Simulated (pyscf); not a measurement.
Elementary routes open to F–CH(F)–O–SiH₃ + hydrogen fluoride (HF) in the gas phase (singlet surface):
A. HO–CH(F)–F + F–SiH₃ (O–Si, F–H broken; H–O, F–Si formed)
B. O=C(F)–F + F–SiH₃ + hydrogen (H₂) (C–H, O–Si, F–H broken; F–Si, H–H formed)

Single points on ωB97X-D3(BJ)/def2-SVP structures (PySCF, gas phase).

Task: Rank the routes by free-energy barrier at 298 K, lowest first, for ωB97M-D3(BJ)/def2-TZVP energies (ideal gas, 1 atm, RRHO with modes under 100 cm⁻¹ raised to 100, one conformer, R ln 2 for chiral ones without a mode under 150 cm⁻¹).

Result: A (31.2 kcal/mol), B (65.5 kcal/mol)

Route A is the fastest of these, ahead of the next by 34.2 kcal/mol. The most stable products are those of A (ΔG = -12.5 kcal/mol), so kinetics and thermodynamics agree. At 1200 K A is still the fastest. A: On the reactant side the descent ends in a complex, 4.8 kcal/mol under the separated species and 26.7 kcal/mol under the saddle at ωB97X-D3(BJ)/def2-TZVP. Only these routes are compared; each barrier is that of the saddle found, and lower ones may exist.
